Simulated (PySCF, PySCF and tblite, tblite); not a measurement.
# C₃H₆O₂: a scan of pseudorotation, part 2 of 4

PySCF and tblite. Atoms count from 0.

## 9. Shieldings, coordinate held at 36: PBE0/pcSseg-1 in benzene

Job settings and geometry (Å):

```
{"job": {"kind": "nmr", "xc": "PBE0", "basis": "pcSseg-1", "solvent": "benzene", "every": 2, "pop": false}, "charge": 0, "multiplicity": 1}
C     -0.276590     1.047593     0.041468
C     -0.986645    -0.296695     0.314834
O      0.064631    -1.245730     0.361091
C      1.214873    -0.595545    -0.106769
O      1.089444     0.750117     0.234873
H     -0.455087     1.382501    -0.989543
H     -0.554368     1.837340     0.738833
H     -1.696102    -0.551180    -0.480390
H     -1.499609    -0.311478     1.279370
H      2.096294    -1.016207     0.381546
H      1.299373    -0.714337    -1.206839
```

The log of the run:

```text
coarse grid: 9152 points
cycle   1  E = -267.8876960140  dE =  7.702e-01  |g| = 6.882e-01  |ddm| = 2.800e+00
cycle   2  E = -267.8134971123  dE =  7.420e-02  |g| = 9.547e-01  |ddm| = 1.006e+00
cycle   3  E = -267.9687374333  dE = -1.552e-01  |g| = 5.356e-02  |ddm| = 6.226e-01
cycle   4  E = -267.9692340871  dE = -4.967e-04  |g| = 1.429e-02  |ddm| = 3.589e-02
cycle   5  E = -267.9692738311  dE = -3.974e-05  |g| = 6.534e-03  |ddm| = 1.431e-02
cycle   6  E = -267.9692832960  dE = -9.465e-06  |g| = 4.405e-04  |ddm| = 4.436e-03
final grid: 88272 points
cycle   7  E = -268.0213559909  dE = -1.515e-05  |g| = 1.306e-02  |ddm| = 1.855e-02
cycle   8  E = -268.0213260754  dE =  2.992e-05  |g| = 1.860e-02  |ddm| = 1.595e-02
cycle   9  E = -268.0213857802  dE = -5.970e-05  |g| = 7.597e-04  |ddm| = 9.673e-03
cycle  10  E = -268.0213859066  dE = -1.264e-07  |g| = 1.344e-04  |ddm| = 7.236e-04
cycle  11  E = -268.0213859103  dE = -3.695e-09  |g| = 2.215e-05  |ddm| = 1.062e-04
cycle  12  E = -268.0213859103  dE = -6.764e-11  |g| = 1.271e-05  |ddm| = 2.115e-05
converged SCF energy = -268.0213859103

GIAO shielding tensors (ppm)
atom      isotropic    diamagn.    paramagn.     s11        s22        s33       span
  0 C      118.893     247.167    -128.274     81.695    105.568    169.415     87.719
  1 C      119.833     246.181    -126.349     85.293    105.815    168.389     83.096
  2 O      270.375     397.000    -126.625    161.329    283.773    366.023    204.694
  3 C       86.702     243.118    -156.416     48.359     93.830    117.916     69.558
  4 O      258.075     396.775    -138.700    164.912    268.731    340.583    175.671
  5 H       27.803      29.734      -1.931     23.101     26.349     33.959     10.858
  6 H       27.411      29.034      -1.623     23.858     25.385     32.989      9.132
  7 H       27.710      29.411      -1.700     23.806     25.880     33.445      9.639
  8 H       27.610      29.178      -1.568     23.267     25.701     33.860     10.593
  9 H       26.176      28.041      -1.865     22.056     24.953     31.519      9.464
 10 H       26.836      29.105      -2.269     21.615     25.855     33.037     11.422
```

Wall time 6.2 s (1 thread of Intel Xeon Platinum 8375C at 2.90GHz, shared host); peak memory 0.54 GiB.

This run: HOMO -7.48 eV, LUMO 1.55 eV; dipole 1.73 D.

## 10. Shieldings, coordinate held at 108: PBE0/pcSseg-1 in benzene

Job settings and geometry (Å):

```
{"job": {"kind": "nmr", "xc": "PBE0", "basis": "pcSseg-1", "solvent": "benzene", "every": 2, "pop": false}, "charge": 0, "multiplicity": 1}
C     -0.325969     1.056241    -0.002245
C     -0.985804    -0.288868     0.307044
O     -0.044326    -1.212144    -0.201149
C      1.217890    -0.599953    -0.128830
O      1.047246     0.764253     0.158455
H     -0.534468     1.365807    -1.035653
H     -0.589127     1.855413     0.689552
H     -1.935112    -0.448790    -0.202695
H     -1.110138    -0.424743     1.390081
H      1.833322    -1.042077     0.671316
H      1.721892    -0.745342    -1.097869
```

The log of the run:

```text
coarse grid: 9152 points
cycle   1  E = -267.8872051712  dE =  7.656e-01  |g| = 6.879e-01  |ddm| = 2.801e+00
cycle   2  E = -267.8150011238  dE =  7.220e-02  |g| = 9.491e-01  |ddm| = 9.859e-01
cycle   3  E = -267.9680404705  dE = -1.530e-01  |g| = 5.326e-02  |ddm| = 6.043e-01
cycle   4  E = -267.9685300924  dE = -4.896e-04  |g| = 1.335e-02  |ddm| = 3.523e-02
cycle   5  E = -267.9685636635  dE = -3.357e-05  |g| = 6.452e-03  |ddm| = 1.368e-02
cycle   6  E = -267.9685729643  dE = -9.301e-06  |g| = 3.668e-04  |ddm| = 4.368e-03
final grid: 88272 points
cycle   7  E = -268.0206927659  dE = -1.551e-05  |g| = 1.322e-02  |ddm| = 1.859e-02
cycle   8  E = -268.0206626995  dE =  3.007e-05  |g| = 1.876e-02  |ddm| = 1.602e-02
cycle   9  E = -268.0207232720  dE = -6.057e-05  |g| = 7.726e-04  |ddm| = 9.645e-03
cycle  10  E = -268.0207234027  dE = -1.307e-07  |g| = 1.280e-04  |ddm| = 7.225e-04
cycle  11  E = -268.0207234060  dE = -3.337e-09  |g| = 2.360e-05  |ddm| = 1.056e-04
cycle  12  E = -268.0207234061  dE = -6.276e-11  |g| = 1.565e-05  |ddm| = 2.374e-05
converged SCF energy = -268.0207234061

GIAO shielding tensors (ppm)
atom      isotropic    diamagn.    paramagn.     s11        s22        s33       span
  0 C      117.569     246.786    -129.218     83.163    108.343    161.199     78.036
  1 C      117.594     246.566    -128.971     83.222    108.335    161.226     78.004
  2 O      275.642     397.274    -121.632    174.819    274.529    377.578    202.759
  3 C       84.833     241.060    -156.227     49.600     86.107    118.793     69.192
  4 O      275.602     397.239    -121.637    174.864    274.366    377.575    202.712
  5 H       27.827      29.675      -1.848     22.942     26.024     34.515     11.573
  6 H       27.461      28.987      -1.526     23.899     25.662     32.822      8.923
  7 H       27.467      29.049      -1.582     23.916     25.660     32.826      8.910
  8 H       27.830      29.568      -1.738     22.946     26.022     34.523     11.577
  9 H       26.201      28.286      -2.085     21.680     25.197     31.726     10.046
 10 H       26.203      28.369      -2.166     21.678     25.199     31.733     10.055
```

It took 6.3 s on 1 thread of Intel Xeon Platinum 8375C at 2.90GHz, shared host; peak memory 0.55 GiB.

This run: HOMO -7.25 eV, LUMO 1.64 eV; dipole 1.45 D.

## 11. Shieldings, coordinate held at 180: PBE0/pcSseg-1 in benzene

Job settings and geometry (Å):

```
{"job": {"kind": "nmr", "xc": "PBE0", "basis": "pcSseg-1", "solvent": "benzene", "every": 2, "pop": false}, "charge": 0, "multiplicity": 1}
C     -0.319589     1.064188    -0.007210
C     -0.958770    -0.318298     0.249245
O     -0.023656    -1.225403    -0.293430
C      1.210530    -0.594393    -0.146570
O      1.006594     0.767359    -0.408832
H     -0.806658     1.608523    -0.819949
H     -0.315140     1.682983     0.896699
H     -1.909426    -0.461407    -0.262732
H     -1.086265    -0.497305     1.325607
H      1.598484    -0.730078     0.884047
H      1.919807    -1.003844    -0.868758
```

The log of the run:

```text
coarse grid: 9152 points
cycle   1  E = -267.8876810846  dE =  7.716e-01  |g| = 6.881e-01  |ddm| = 2.800e+00
cycle   2  E = -267.8134701644  dE =  7.421e-02  |g| = 9.547e-01  |ddm| = 1.006e+00
cycle   3  E = -267.9687152634  dE = -1.552e-01  |g| = 5.357e-02  |ddm| = 6.227e-01
cycle   4  E = -267.9692119984  dE = -4.967e-04  |g| = 1.431e-02  |ddm| = 3.592e-02
cycle   5  E = -267.9692519614  dE = -3.996e-05  |g| = 6.529e-03  |ddm| = 1.434e-02
cycle   6  E = -267.9692614192  dE = -9.458e-06  |g| = 4.229e-04  |ddm| = 4.432e-03
final grid: 88272 points
cycle   7  E = -268.0213858453  dE = -1.611e-05  |g| = 1.308e-02  |ddm| = 1.882e-02
cycle   8  E = -268.0213557172  dE =  3.013e-05  |g| = 1.865e-02  |ddm| = 1.599e-02
cycle   9  E = -268.0214156093  dE = -5.989e-05  |g| = 7.453e-04  |ddm| = 9.714e-03
cycle  10  E = -268.0214157304  dE = -1.212e-07  |g| = 1.412e-04  |ddm| = 7.154e-04
cycle  11  E = -268.0214157345  dE = -4.074e-09  |g| = 3.007e-05  |ddm| = 1.157e-04
cycle  12  E = -268.0214157346  dE = -9.339e-11  |g| = 2.095e-05  |ddm| = 2.969e-05
converged SCF energy = -268.0214157346

GIAO shielding tensors (ppm)
atom      isotropic    diamagn.    paramagn.     s11        s22        s33       span
  0 C      119.881     246.217    -126.336     85.487    105.818    168.339     82.852
  1 C      118.940     246.990    -128.050     81.824    105.557    169.440     87.616
  2 O      257.768     396.910    -139.143    164.963    268.692    339.649    174.686
  3 C       86.762     242.929    -156.166     48.480     93.933    117.873     69.393
  4 O      270.149     397.119    -126.969    161.314    283.871    365.263    203.949
  5 H       27.610      29.223      -1.613     23.267     25.698     33.866     10.599
  6 H       27.720      29.300      -1.580     23.819     25.888     33.453      9.634
  7 H       27.421      29.125      -1.704     23.874     25.395     32.994      9.120
  8 H       27.814      29.667      -1.853     23.101     26.364     33.977     10.876
  9 H       26.850      28.987      -2.136     21.624     25.864     33.063     11.439
 10 H       26.178      28.073      -1.895     22.060     24.950     31.524      9.464
```

Wall time 6.3 s (1 thread of Intel Xeon Platinum 8375C at 2.90GHz, shared host); peak memory 0.55 GiB.

This run: HOMO -7.49 eV, LUMO 1.55 eV; dipole 1.74 D.

## 12. Shieldings, coordinate held at 251.9: PBE0/pcSseg-1 in benzene

Job settings and geometry (Å):

```
{"job": {"kind": "nmr", "xc": "PBE0", "basis": "pcSseg-1", "solvent": "benzene", "every": 2, "pop": false}, "charge": 0, "multiplicity": 1}
C     -0.264733     1.048275     0.035057
C     -1.026755    -0.269860     0.221560
O      0.001812    -1.243421     0.267472
C      1.203509    -0.622913    -0.132233
O      0.897604     0.634938    -0.649776
H     -0.784029     1.779233    -0.581935
H     -0.003814     1.490730     1.006881
H     -1.685119    -0.475938    -0.631400
H     -1.601830    -0.309222     1.149025
H      1.868834    -0.540075     0.749012
H      1.698421    -1.215110    -0.910222
```

The log of the run:

```text
coarse grid: 9152 points
cycle   1  E = -267.8874111160  dE =  7.668e-01  |g| = 6.881e-01  |ddm| = 2.802e+00
cycle   2  E = -267.8148552847  dE =  7.256e-02  |g| = 9.503e-01  |ddm| = 9.918e-01
cycle   3  E = -267.9683584567  dE = -1.535e-01  |g| = 5.307e-02  |ddm| = 6.089e-01
cycle   4  E = -267.9688447705  dE = -4.863e-04  |g| = 1.361e-02  |ddm| = 3.515e-02
cycle   5  E = -267.9688800279  dE = -3.526e-05  |g| = 6.480e-03  |ddm| = 1.384e-02
cycle   6  E = -267.9688893573  dE = -9.329e-06  |g| = 4.410e-04  |ddm| = 4.381e-03
final grid: 88272 points
cycle   7  E = -268.0210176439  dE = -1.418e-05  |g| = 1.338e-02  |ddm| = 1.735e-02
cycle   8  E = -268.0209866103  dE =  3.103e-05  |g| = 1.902e-02  |ddm| = 1.615e-02
cycle   9  E = -268.0210488150  dE = -6.220e-05  |g| = 7.594e-04  |ddm| = 9.787e-03
cycle  10  E = -268.0210489420  dE = -1.270e-07  |g| = 1.283e-04  |ddm| = 7.108e-04
cycle  11  E = -268.0210489454  dE = -3.362e-09  |g| = 2.192e-05  |ddm| = 1.024e-04
cycle  12  E = -268.0210489454  dE = -6.139e-11  |g| = 1.298e-05  |ddm| = 2.085e-05
converged SCF energy = -268.0210489454

GIAO shielding tensors (ppm)
atom      isotropic    diamagn.    paramagn.     s11        s22        s33       span
  0 C      117.312     247.319    -130.007     79.767    106.771    165.397     85.630
  1 C      118.447     245.963    -127.516     86.103    105.762    163.476     77.373
  2 O      281.663     397.487    -115.823    165.104    289.573    390.313    225.210
  3 C       85.276     241.647    -156.370     48.854     88.884    118.092     69.237
  4 O      262.027     396.968    -134.941    177.403    261.473    347.204    169.801
  5 H       27.375      29.051      -1.676     23.938     25.431     32.757      8.820
  6 H       27.804      29.685      -1.881     22.874     26.338     34.200     11.327
  7 H       27.749      29.453      -1.705     22.915     25.847     34.484     11.569
  8 H       27.531      29.047      -1.516     23.930     25.735     32.926      8.996
  9 H       26.483      28.648      -2.165     21.449     25.516     32.485     11.037
 10 H       26.096      28.117      -2.021     21.945     25.034     31.308      9.363
```

Run time: 6.3 s. Hardware: 1 thread of Intel Xeon Platinum 8375C at 2.90GHz, shared host; peak memory 0.55 GiB.

This run: HOMO -7.28 eV, LUMO 1.60 eV; dipole 1.58 D.

## 13. Shieldings, coordinate held at 324.1: PBE0/pcSseg-1 in benzene

Job settings and geometry (Å):

```
{"job": {"kind": "nmr", "xc": "PBE0", "basis": "pcSseg-1", "solvent": "benzene", "every": 2, "pop": false}, "charge": 0, "multiplicity": 1}
C     -0.294161     1.084242     0.070516
C     -0.973547    -0.278955     0.248063
O      0.104576    -1.112625     0.613396
C      1.200522    -0.636079    -0.104401
O      1.028618     0.748233    -0.310295
H     -0.748656     1.696096    -0.711216
H     -0.270122     1.644955     1.012826
H     -1.421688    -0.618826    -0.695976
H     -1.713378    -0.307073     1.045729
H      2.111864    -0.825698     0.473920
H      1.278634    -1.133180    -1.090648
```

The log of the run:

```text
coarse grid: 9152 points
cycle   1  E = -267.8872727361  dE =  7.685e-01  |g| = 6.885e-01  |ddm| = 2.802e+00
cycle   2  E = -267.8146234069  dE =  7.265e-02  |g| = 9.508e-01  |ddm| = 9.929e-01
cycle   3  E = -267.9683047022  dE = -1.537e-01  |g| = 5.309e-02  |ddm| = 6.097e-01
cycle   4  E = -267.9687913711  dE = -4.867e-04  |g| = 1.363e-02  |ddm| = 3.517e-02
cycle   5  E = -267.9688267077  dE = -3.534e-05  |g| = 6.483e-03  |ddm| = 1.385e-02
cycle   6  E = -267.9688360493  dE = -9.342e-06  |g| = 4.354e-04  |ddm| = 4.384e-03
final grid: 88272 points
cycle   7  E = -268.0210173779  dE = -1.606e-05  |g| = 1.306e-02  |ddm| = 1.918e-02
cycle   8  E = -268.0209880524  dE =  2.933e-05  |g| = 1.852e-02  |ddm| = 1.576e-02
cycle   9  E = -268.0210470946  dE = -5.904e-05  |g| = 7.616e-04  |ddm| = 9.529e-03
cycle  10  E = -268.0210472217  dE = -1.271e-07  |g| = 1.315e-04  |ddm| = 7.175e-04
cycle  11  E = -268.0210472252  dE = -3.518e-09  |g| = 2.479e-05  |ddm| = 1.076e-04
cycle  12  E = -268.0210472252  dE = -6.389e-11  |g| = 1.681e-05  |ddm| = 2.431e-05
converged SCF energy = -268.0210472252

GIAO shielding tensors (ppm)
atom      isotropic    diamagn.    paramagn.     s11        s22        s33       span
  0 C      118.506     245.997    -127.491     86.138    105.815    163.565     77.427
  1 C      117.381     247.329    -129.947     79.833    106.830    165.480     85.647
  2 O      262.152     396.873    -134.721    177.271    261.677    347.507    170.236
  3 C       85.312     241.835    -156.524     48.932     88.853    118.150     69.218
  4 O      281.709     397.429    -115.720    165.025    289.539    390.564    225.538
  5 H       27.533      29.087      -1.553     23.927     25.739     32.934      9.007
  6 H       27.754      29.330      -1.576     22.919     25.855     34.490     11.571
  7 H       27.811      29.837      -2.027     22.878     26.344     34.211     11.333
  8 H       27.380      29.041      -1.661     23.940     25.434     32.765      8.825
  9 H       26.097      28.063      -1.967     21.947     25.032     31.312      9.365
 10 H       26.485      28.784      -2.299     21.455     25.515     32.484     11.030
```

It took 6.4 s on 1 thread of Intel Xeon Platinum 8375C at 2.90GHz, shared host; peak memory 0.56 GiB.

In short: HOMO -7.28 eV, LUMO 1.60 eV; dipole 1.58 D.

## 14. Couplings, coordinate held at 0: B3LYP/6-31G*+pcJ-1

Job settings and geometry (Å):

```
{"job": {"kind": "j", "xc": "B3LYP", "basis": {"default": "6-31G*", "H": "pcJ-1"}, "nuclei": ["H"], "every": 2, "pop": false}, "charge": 0, "multiplicity": 1}
C     -0.283106     1.076432     0.065461
C     -0.962312    -0.293761     0.281604
O      0.113053    -1.156811     0.582582
C      1.202818    -0.619591    -0.100699
O      1.099887     0.774807    -0.001649
H     -0.615406     1.551835    -0.863837
H     -0.441045     1.760611     0.902707
H     -1.475684    -0.624503    -0.631565
H     -1.656925    -0.309166     1.120497
H      2.130690    -0.952046     0.369332
H      1.186659    -0.928197    -1.166300
```

The log of the run:

```text
coarse grid: 9152 points
cycle   1  E = -268.2819560205  dE =  7.607e-01  |g| = 7.585e-01  |ddm| = 2.874e+00
cycle   2  E = -268.1481110780  dE =  1.338e-01  |g| = 1.142e+00  |ddm| = 1.417e+00
cycle   3  E = -268.3880641933  dE = -2.400e-01  |g| = 6.442e-02  |ddm| = 9.077e-01
cycle   4  E = -268.3888320777  dE = -7.679e-04  |g| = 2.528e-02  |ddm| = 6.364e-02
cycle   5  E = -268.3889806098  dE = -1.485e-04  |g| = 7.858e-03  |ddm| = 2.629e-02
cycle   6  E = -268.3889941824  dE = -1.357e-05  |g| = 9.845e-04  |ddm| = 6.142e-03
cycle   7  E = -268.3889943572  dE = -1.748e-07  |g| = 4.252e-04  |ddm| = 1.074e-03
final grid: 88272 points
cycle   8  E = -268.3483856903  dE = -2.438e-05  |g| = 5.949e-03  |ddm| = 1.827e-02
cycle   9  E = -268.3483806472  dE =  5.043e-06  |g| = 7.855e-03  |ddm| = 9.996e-03
cycle  10  E = -268.3483939308  dE = -1.328e-05  |g| = 8.442e-04  |ddm| = 5.385e-03
cycle  11  E = -268.3483940707  dE = -1.399e-07  |g| = 1.775e-04  |ddm| = 8.325e-04
cycle  12  E = -268.3483940766  dE = -5.854e-09  |g| = 3.437e-05  |ddm| = 1.508e-04
cycle  13  E = -268.3483940767  dE = -1.204e-10  |g| = 2.433e-05  |ddm| = 4.053e-05
converged SCF energy = -268.3483940767

Indirect spin-spin couplings (Hz)
  i      j    bonds     total        FC       PSO       DSO        SD
  5 H    6 H    2     -6.791    -6.334     1.812    -2.269         -
  5 H    7 H    3      9.883     9.634    -0.279     0.527         -
  5 H    8 H    3      2.998     3.609     1.249    -1.861         -
  5 H    9 H    4     -1.309    -0.519     1.632    -2.421         -
  5 H   10 H    4      0.375     0.503     0.169    -0.297         -
  6 H    7 H    3      7.950     8.744     1.544    -2.337         -
  6 H    8 H    3      8.863     8.692    -0.132     0.303         -
  6 H    9 H    4     -1.298    -0.677     1.270    -1.890         -
  6 H   10 H    4     -0.912    -0.127     1.684    -2.469         -
  7 H    8 H    2     -8.110    -7.647     1.804    -2.267         -
  7 H    9 H    4     -1.541    -0.753     1.559    -2.347         -
  7 H   10 H    4      0.374     0.219    -0.427     0.581         -
  8 H    9 H    4     -0.966    -0.264     1.494    -2.196         -
  8 H   10 H    4     -1.436    -0.661     1.584    -2.359         -
  9 H   10 H    2     -1.377    -0.980     1.674    -2.071         -
```

It took 5.7 s on 1 thread of Intel Xeon Platinum 8375C at 2.90GHz, shared host; peak memory 0.62 GiB.

In short: HOMO -7.01 eV, LUMO 1.28 eV; dipole 1.41 D.

## 15. Couplings, coordinate held at 71.9: B3LYP/6-31G*+pcJ-1

Job settings and geometry (Å):

```
{"job": {"kind": "j", "xc": "B3LYP", "basis": {"default": "6-31G*", "H": "pcJ-1"}, "nuclei": ["H"], "every": 2, "pop": false}, "charge": 0, "multiplicity": 1}
C     -0.297426     1.040217     0.014969
C     -1.000727    -0.288604     0.318424
O     -0.005288    -1.260004     0.047852
C      1.223385    -0.587569    -0.116152
O      1.055015     0.738280     0.280960
H     -0.431013     1.322375    -1.038893
H     -0.598691     1.861433     0.662570
H     -1.867602    -0.474080    -0.319227
H     -1.295465    -0.354044     1.372970
H      1.996948    -1.049135     0.508115
H      1.521279    -0.650324    -1.180955
```

The log of the run:

```text
coarse grid: 9152 points
cycle   1  E = -268.2829375350  dE =  7.570e-01  |g| = 7.565e-01  |ddm| = 2.871e+00
cycle   2  E = -268.1544098722  dE =  1.285e-01  |g| = 1.129e+00  |ddm| = 1.390e+00
cycle   3  E = -268.3884243752  dE = -2.340e-01  |g| = 6.273e-02  |ddm| = 8.789e-01
cycle   4  E = -268.3891545898  dE = -7.302e-04  |g| = 2.380e-02  |ddm| = 6.067e-02
cycle   5  E = -268.3892850696  dE = -1.305e-04  |g| = 7.854e-03  |ddm| = 2.507e-02
cycle   6  E = -268.3892986231  dE = -1.355e-05  |g| = 1.036e-03  |ddm| = 6.183e-03
cycle   7  E = -268.3892988158  dE = -1.927e-07  |g| = 4.280e-04  |ddm| = 1.093e-03
final grid: 88272 points
cycle   8  E = -268.3483926745  dE = -2.450e-05  |g| = 6.214e-03  |ddm| = 1.625e-02
cycle   9  E = -268.3483866752  dE =  5.999e-06  |g| = 8.364e-03  |ddm| = 1.023e-02
cycle  10  E = -268.3484014136  dE = -1.474e-05  |g| = 8.759e-04  |ddm| = 5.709e-03
cycle  11  E = -268.3484015662  dE = -1.525e-07  |g| = 1.722e-04  |ddm| = 8.480e-04
cycle  12  E = -268.3484015716  dE = -5.383e-09  |g| = 4.864e-05  |ddm| = 1.503e-04
cycle  13  E = -268.3484015719  dE = -3.066e-10  |g| = 2.737e-05  |ddm| = 5.208e-05
converged SCF energy = -268.3484015719

Indirect spin-spin couplings (Hz)
  i      j    bonds     total        FC       PSO       DSO        SD
  5 H    6 H    2     -8.309    -7.836     1.804    -2.278         -
  5 H    7 H    3      7.146     6.993    -0.103     0.255         -
  5 H    8 H    3     10.096    10.993     1.721    -2.618         -
  5 H    9 H    4     -1.349    -0.547     1.602    -2.403         -
  5 H   10 H    4      0.376     0.263    -0.355     0.469         -
  6 H    7 H    3      0.514     1.004     1.046    -1.536         -
  6 H    8 H    3      6.634     6.508    -0.047     0.173         -
  6 H    9 H    4     -1.265    -0.581     1.468    -2.153         -
  6 H   10 H    4     -1.445    -0.677     1.559    -2.327         -
  7 H    8 H    2     -6.579    -6.117     1.810    -2.272         -
  7 H    9 H    4     -0.964    -0.176     1.683    -2.471         -
  7 H   10 H    4     -0.595    -0.171     0.822    -1.246         -
  8 H    9 H    4     -0.762    -0.339     0.786    -1.208         -
  9 H   10 H    2     -0.084     0.302     1.670    -2.056         -
```

It took 6.4 s on 1 thread of Intel Xeon Platinum 8375C at 2.90GHz, shared host; peak memory 0.63 GiB.

Key values: HOMO -6.82 eV, LUMO 1.33 eV; dipole 1.30 D.

[end of part 2 of 4]
